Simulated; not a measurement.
Basis-set extrapolation for C4H6N2, SMILES `Cc1ncc[nH]1` (PBE0-D4/def2-TZVP geometry, frozen core, the Gaussian-basis code of the program). Multiplicity 1, RHF reference.

|  | def2-TZVPP | def2-QZVPP |
| --- | --- | --- |
| HF | -263.960670 | -263.972484 |
| MP2 correlation | -1.051118 | -1.120433 |
| CCSD(T) correlation | -1.124629 | not run |

Energies in hartree. Use E(X) = E(∞) + A·exp(−7.88·√X) for Hartree–Fock and E(X) = E(∞) + B·X^(−2.97) for correlation, with X = 3 and 4, and add CCSD(T) minus MP2 of the smaller set to the MP2 limit.

What is the CCSD(T) energy at the basis-set limit?

HF limit: -263.972484 + (-0.011814) × 0.13774 = -263.97411. MP2 limit: -1.120433 + (-0.069315) × 0.74074 = -1.17178. Higher-order term: -1.124629 − (-1.051118) = -0.07351. Total: -265.21940 hartree, 3.65 eV below CCSD(T)/def2-TZVPP.

Wall-clock times of runs on this molecule (12 atoms): PBE0-D4/def2-TZVPP single point, 3.4 s; CCSD(T)/def2-TZVPP single point, 4.7 min. They ran on 4 threads of Arm Neoverse V1. The hosts were shared, and the program was a development build.
